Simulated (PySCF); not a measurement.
Work out the structure from these simulated measurements.

Formula: C5H8.

- UV, first state: lowest singlet excitation: 5.59 eV (222 nm, f = 0.001) [TDDFT B3LYP/def2-SVPD]
- Valence photoelectron: vertical ionisation energy: 9.32 eV [ΔSCF B3LYP/def2-SVPD]
- Rotational structure: rotational constants A, B, C: 17.221, 2.297, 2.244 GHz [PBE0-D3(BJ)/def2-SVP]
- UV, strongest line: among the 10 lowest singlet transitions: S5 at 7.06 eV (176 nm, f = 0.223) [TDDFT B3LYP/def2-SVPD]
- 13C NMR: chemical shifts (computed TMS as zero) by class: 231.9 (1 C), 101.8 (1 C), 79.6 (1 C), 28.1 (1 C), 17.7 (1 C) ppm [GIAO CAM-B3LYP/pcSseg-2]
- Polarisability: 67.1 au [B3LYP/def2-SVPD]
- Triplet: lowest triplet excitation (Tamm–Dancoff): 4.55 eV [TDA B3LYP/def2-SVPD]

Gas-phase values; electronic properties from PySCF, density fitting. Levels stand in brackets. The structure is a single PBE0-D3(BJ)/def2-SVP conformer in the gas phase; no vibrational or solvent corrections. NMR classes are plain means over equivalent atoms (diastereotopic ones count apart unless rotation or inversion swaps them), as if these changed places fast.

Q: Propose a structure and show how it fits.

A: Numbering: `[CH2:1]=[C:2]=[CH:3][CH2:4][CH3:5]`. Its formula, C5H8, gives 2 degrees of unsaturation: 0 rings and 2 π bonds in the structure found. 5 carbons fall into 5 classes; from least to most shielded: central carbon of cumulated double bonds [C2] (231.9 ppm), outer carbon of cumulated double bonds [C3] (101.8 ppm), outer carbon of cumulated double bonds [C1] (79.6 ppm), chain CH2 carbon [C4] (28.1 ppm), methyl carbon [C5] (17.7 ppm). The first electron is taken from the HOMO, whose largest Löwdin shares are 0.35 on an outer carbon of cumulated double bonds, 0.33 on the central carbon of cumulated double bonds, 0.09 on an outer carbon of cumulated double bonds and 0.07 on the chain CH2 carbon. The optimised geometry has point group C1 and is an asymmetric top. Structure: `C(=C=C)CC`. Computed isomers that give other values at the same levels: `C=C1CCC1` (rotational constant A: 10.518 GHz; this holds for the one conformer computed); `C1CC12CC2` (lowest singlet excitation: 7.46 eV (166 nm, f = 0.011)); `C1C[C@H]2C[C@@H]12` (rotational constant A: 9.212 GHz; this holds for the one conformer computed). The assignments are read from this structure; whether some other isomer fits the data as well wasn't checked.

Conformer computed: `[CH2:1]=[C:2]=[CH:3][CH2:4][CH3:5]`: C2–C3–C4–C5 -115°.

Wall time of the runs with 13 atoms in the input: PBE0-D3(BJ)/def2-SVP geometry optimisation (3 runs), 16 to 29 s each; CAM-B3LYP/pcSseg-2 NMR shielding, 53 s; TDDFT B3LYP/def2-SVPD (2 runs), 57 to 65 s each. They ran on one thread of Intel Xeon Platinum 8488C (where recorded). Each time covers all that its run computed. Some hosts were shared with other jobs, which can slow a run.
